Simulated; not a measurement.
System: Fe, charge 0, quintet.

Quantity: first ionisation energy (Fe+ (sextet) against Fe (quintet)), in eV. Open shells are spin-unrestricted; no spin-orbit coupling. The -DK rows use spin-free X2C, correlate 3s3p of the metal (1s2s2p frozen) and give its partners the cc-pVXZ-DK valence sets. CBS(X,Y): correlation extrapolated as X^-3, Hartree-Fock from the larger set. A bracket is a step between two methods taken in the basis named. Functionals run without relativity, which enters their misses. Double hybrids freeze cores in their MP2 part. The determinant of Fe ([Fe], quintet) is a saddle point of the SCF energy; a lower one exists, which strains HF and MP2. Open-shell metal atoms are single determinants of the lowest configuration found, not pure terms.

Measured: 7.90 eV (NIST values in pymatgen's periodic table), between the lowest fine-structure levels.

```
level                                                                       program  first ionisation energy (eV)  error against that value
--------------------------------------------------------------------------  -------  ----------------------------  ------------------------
CAM-B3LYP/def2-TZVPD                                                        unnamed                          7.92                      0.02
B2PLYP/def2-TZVPD                                                           unnamed                          7.69                     -0.21
MP2/cc-pwCVQZ-DK                                                            unnamed                          7.63                     -0.27
CCSD(T)/cc-pwCVTZ-DK                                                        unnamed                          7.78                     -0.12
CCSDT(Q)/cc-pwCVTZ-DK                                                       unnamed                          7.79                     -0.11
CCSD(T)/CBS(cc-pwCVTZ-DK,cc-pwCVQZ-DK) + [CCSDT(Q) - CCSD(T)]/cc-pwCVTZ-DK  unnamed                          7.90                      0.00
```

The program is an electronic-structure code.
